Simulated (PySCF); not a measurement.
One formula, C5H8O, several structures.

PySCF, CAM-B3LYP/def2-SVPD, density fitting, gas phase; each molecule at its own PBE0-D3(BJ)/def2-SVP geometry, one conformer. Singlet excitations by full TDDFT with frozen cores, triplets by Tamm–Dancoff TDDFT and ionisation energies by ΔSCF, from the lowest of the holes tried. 

Torsions of the conformers computed, which needn't be the lowest (atom-mapped SMILES):
- `[CH3:1]/[CH:2]=[CH:3]/[C:4]([CH3:5])=[O:6]`: C2–C3–C4–C5 0°
- `[CH2:1]=[C:2]([CH:3]=[O:4])[CH2:5][CH3:6]`: C1–C2–C3–O4 -179°, C1–C2–C5–C6 -107°
- `[CH2:1]=[CH:2]/[CH:3]=[CH:4]/[O:5][CH3:6]`: C1–C2–C3–C4 180°, C3–C4–O5–C6 0°
- `[CH2:1]=[CH:2]/[CH:3]=[CH:4]\[CH2:5][OH:6]`: C1–C2–C3–C4 178°, C3–C4–C5–O6 128°, H–O6–C5–C4 -57°

Reference: `C/C=C/C(C)=O`, with HOMO energy -8.75 eV, LUMO energy -0.37 eV, lowest singlet excitation 3.97 eV, lowest triplet excitation 3.44 eV, mean polarisability 67.4 au, dipole moment 4.10 D and vertical ionisation energy 9.44 eV.

Changes against it:

```tsv
molecule	Δ electronic energy (kcal/mol)	Δ HOMO energy (eV)	Δ LUMO energy (eV)	Δ lowest singlet excitation (eV)	Δ lowest triplet excitation (eV)	Δ mean polarisability (au)	Δ dipole moment (D)	Δ vertical ionisation energy (eV)
C=C/C=C/OC	+24.4	+1.47	+1.10	+1.66	-0.28	+6.4	-2.90	-1.38
C1=COCCC1	+3.8	+1.13	+1.66	+2.04	+0.75	-6.3	-2.71	-0.94
C=C/C=C\CO	+21.7	+0.69	+0.35	+1.72	-0.33	+6.2	-2.40	-0.59
```

Rows whose labels were lost:

```csv
row,Δ electronic energy (kcal/mol),Δ HOMO energy (eV),Δ LUMO energy (eV),Δ lowest singlet excitation (eV),Δ lowest triplet excitation (eV),Δ mean polarisability (au),Δ dipole moment (D),Δ vertical ionisation energy (eV)
P,+6.6,-0.30,-0.30,-0.09,-0.10,-1.7,-1.10,+0.44
Q,+4.7,+0.19,+0.82,+0.35,+0.35,-6.8,-0.94,-0.01
```

Which row belongs to which of `C[C@@H]1CCC1=O` and `C=C(C=O)CC`?

P = `C=C(C=O)CC` and Q = `C[C@@H]1CCC1=O`. P and Q are told apart most clearly by the LUMO energy (-0.30 against +0.82 eV).

Timing: 6 timed runs behind this (TDDFT CAM-B3LYP/def2-SVPD; inputs of 14 atoms) needed 39 s to 2.2 min of wall time each (median 60 s), on one thread of Arm Neoverse V1 or Arm Neoverse V2 (where recorded). Some hosts were shared, so the times are rough.
